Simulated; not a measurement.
Antifluorite Na₂Se was calculated with PBEsol (PAW).

Numerical settings: plane-wave cutoff 520 eV, 8×8×8 k mesh, Fermi–Dirac smearing 0.01 eV, scalar-relativistic PAW data made under PBE.

Energies at three volumes about the minimum:

```
V (Å³/atom)  E − E_lowest (meV/atom)
-----------  -----------------------
25.362                          0.85
25.879                          0.00
26.397                          0.78
```

Question: Fit a parabola by hand: where is the minimum, what lattice constant follows, and what is the bulk modulus?

Answer: Slopes: (0.00 − 0.85)/(25.879 − 25.362) = -1.644 and (0.78 − 0.00)/(26.397 − 25.879) = 1.506 meV/Å³. Curvature E″ = 2 × (1.506 − (-1.644))/(26.397 − 25.362) = 6.087 meV/Å⁶. From the middle of the first interval, the slope vanishes at V0 = 25.6205 − (-1.644)/6.087 = 25.891 Å³/atom. B = V0 E″ = 25.891 × 6.087 meV/Å³ × 0.1602 GPa per meV/Å³ = 25.3 GPa. With 12 atoms in the cube, a = (12 × 25.891)^(1/3) = 6.773 Å. The full Birch–Murnaghan fit to all volumes gives V0 = 25.880 Å³/atom and B0 = 25.2 GPa.

The program is a first-principles code.
